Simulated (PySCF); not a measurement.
## Dipole moment and polarisability of `C=NC(=C)C#N`

C4H4N2.
Structure used (GFN2-xTB, normal-mode sample at 1000 K), in Å, numbered top down from 1:
```
atom  x, y, z in Å
C1     1.6169   -0.1500   -0.4968
N2     0.8230    0.7130   -0.0957
C3    -0.5533    0.2962   -0.0099
C4    -1.3906    0.7823    1.0359
C5    -0.8336   -0.9336   -0.7140
N6    -0.8028   -2.1121   -1.0689
H7     1.5125   -1.2011   -0.3570
H8     2.6928   -0.0205   -0.7955
H9    -2.3936    0.4790    1.4477
H10   -0.6753    1.4690    1.7846
```

Level: wB97X-D/def2-SVPD (PySCF), static field, nuclei fixed, core orbitals frozen in the response. The polarisability tensor in these axes (au):

```
x    73.80  -5.69 -15.01
y    -5.69  68.69  19.49
z   -15.01  19.49  59.49
```

Q: Diagonalise the tensor; give its mean and Δα, where Δα² is half the sum of the squared differences of the eigenvalues.

A: Principal values 41.62, 66.24 and 94.12 au; mean 67.33 au = 9.98 Å³ = 11.10 × 10⁻⁴⁰ C²·m²/J; Δα = 45.50 au (68 % of the mean).

Q: What is the dipole moment, and where does it point?

A: (0.66, 1.31, 1.73) D, 2.27 D in size, pointing from the negative to the positive side. Measured along this direction, the outermost atoms are N6 at the negative end and H10 at the positive end.

Q: Estimate the molar refractivity from the static electronic polarisability.

A: Lorentz–Lorenz: R = (4π/3)N_A α = 2.5225 cm³/(mol·Å³) × 9.98 Å³ = 25.2 cm³/mol, in the limit of long wavelengths.

Q: What would n − 1 = 2πNα be for an ideal gas of these molecules at 350 K and 1 atm, electronic part alone?

A: N = p/kT = 2.0968 × 10¹⁹ cm⁻³, so n − 1 = 2π × N × 9.98 × 10⁻²⁴ cm³ = 1314 × 10⁻⁶ at long wavelengths, for an ideal gas.

Q: What depolarisation ratio follows for Rayleigh scattering of linearly polarised light, taking the static tensor?

A: ρ = 3Δα²/(45ᾱ² + 4Δα²) = 6209.5/(203986 + 8279.3) = 0.0293.

Q: In TDDFT the mean static polarisability is Σ f/ω² over all singlet excitations (ω in hartree). How much of it do the 5 lowest give? Their energies (eV) and oscillator strengths: 4.18, 0.0748; 5.17, 0.1119; 5.55, 0.1136; 5.68, 0.0501; 5.85, 0.0023.

A: They add up to 10.19 au, 15.1 % of the 67.33 au; the largest single term is 3.16 au, from the state at 4.18 eV. Terms in order: 3.16, 3.10, 2.73, 1.15, 0.05 au. Higher excitations give the rest. The strengths listed sum to 0.353.

Q: Find the Langevin capture rate constant for NO+ (29.998 u) meeting this molecule (80.037 u), k = 2.342 × 10⁻⁹ cm³/s × √(α in Å³ / reduced mass in u).

A: The reduced mass is 21.82 u, so k = 1.58 × 10⁻⁹ cm³/s. The formula leaves out the permanent dipole, which adds to the capture rate.

The geometry is no minimum: it is one classical normal-mode sample at 1000 K about the GFN2-xTB minimum, 1.78 eV above it at that level.

Cost: the TDDFT wB97X-D/def2-SVPD run behind this (10 atoms in its input) took 13 s on one thread (processor not recorded).
